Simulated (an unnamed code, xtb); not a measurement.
## Isomers of C6H8 in order of energy

4 gas-phase structures of C6H8, from a drawn sample of its isomers (lower ones may exist). Each was relaxed with GFN2-xTB:

A. `CC1C=CC=C1`, a singlet
B. `CC#C/C=C\C`, a singlet
C. `C#C/C=C\CC`, a singlet
D. `C#C/C(C)=C\C`, a singlet

Q: Make a reasoned guess at their ranking by r2SCAN-D4/def2-SVP//GFN2-xTB single-point energy.

A: Calculated order at r2SCAN-D4/def2-SVP//GFN2-xTB: A (0.0), B (26.9), D (31.3), C (34.8) kcal/mol.

Energies above the lowest of each column, in kcal/mol; the last columns are at r2SCAN-D4/def2-SVP geometries and were run for some of them only (a dash: not run or not comparable):

```tsv
structure	GFN2-xTB	HF/STO-3G	r2SCAN-D4/def2-SVP//GFN2-xTB	r2SCAN-D4/def2-SVP	CCSD(T)/def2-SVP + ΔMP2/def2-TZVPP
A	0.0	0.0	0.0	0.0	0.0
B	26.7	34.6	26.9	26.8	25.6
D	30.2	39.0	31.3	31.2	27.5
C	34.0	41.8	34.8	–	–
```

Every level run on A puts it lowest or level with the lowest. Flexible structures stand in one conformer each, not always the lowest. B keeps a small imaginary mode. Frequencies (GFN2-xTB) were run for A, B, D alone. ΔMP2 is the change of the MP2 energy from the smaller to the larger basis.

Over these structures GFN2-xTB departs from r2SCAN-D4/def2-SVP//GFN2-xTB by 0.4 kcal/mol on average once a common shift is removed. The r2SCAN-D4/def2-SVP//GFN2-xTB energy: about 2.4 s on a shared host (unnamed code, xtb 6.7.1).
